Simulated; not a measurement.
**One elementary step**

Start structure (CH5BS, singlet), relaxed at PBE0-D4/def2-TZVP:

B1  (-0.694, 0.172, 0.329)
S2  (-1.025, -1.352, 1.184)
C3  (0.567, 0.470, -0.534)
H4  (1.081, 1.354, -0.139)
H5  (-1.557, 0.989, 0.477)
H6  (0.082, -2.033, 0.835)
H7  (0.259, 0.747, -1.549)
H8  (1.287, -0.347, -0.603)
(Å)

The step: CH₅BS ([CH3][BH][SH]) → CH₃B ([BH][CH2]) + H₂S (still joined by a long B–S bond); bonds formed: S2–H4; bonds broken: C3–H4; bonds weakened to dative contacts: B1–S2. Basis: def2-TZVPP and def2-QZVPP; cores frozen in the correlated methods. Extrapolation: Hartree–Fock as exp(−7.88 √X), correlation as X^−2.97. Energies below are by CCSD(T) at an estimated basis limit (MP2 extrapolated from triple and quadruple zeta, plus CCSD(T) − MP2 in triple zeta).

What are the electronic barrier and the energy of the step, from the start structure to the end structure? (To be estimated.)

The calculation gives: Barrier 2.977 eV; step energy 2.465 eV (uphill); reverse barrier, their difference, 0.512 eV. Barrier and step energy count from the start structure, the reverse barrier from the end structure.

The saddle point: One imaginary mode of 479i cm⁻¹.
```csv
pair,start (Å),saddle (Å),end (Å)
S2–H4,3.67,1.45,1.35
B1–S2,1.78,2.05,1.94
C3–H4,1.10,2.08,3.57
```

Zero-point energy (harmonic, PBE0-D4): ZPE is 1.604 eV at the start and 1.440 eV at the saddle, so the barrier goes from 2.977 to 2.813 eV.

First-order rate constant out of the start structure at 298 K by transition-state theory, with harmonic vibrational free energies alone and no tunnelling: ΔA‡ = 2.826 eV, so k = (kB T/h) exp(−ΔA‡/kB T) ≈ 10^-35 s⁻¹ (an order of magnitude at best: rotation, the number of equivalent paths and anharmonicity are left out).

No T1 diagnostic of these runs exceeds 0.014.

Labels in which every atom is bracketed show which atoms are joined, not bond orders.

For scale, one of the runs: CCSD(T)/def2-TZVPP, 174 basis functions, launched by `dft run in.yaml --threads 2 --pin off --events-out ev --progress --plain --max-ram 4352MiB`. The run took 28 s on 2 CPU threads of an Arm Neoverse V1 (shared host), with 1.5 GiB of host memory at its peak.
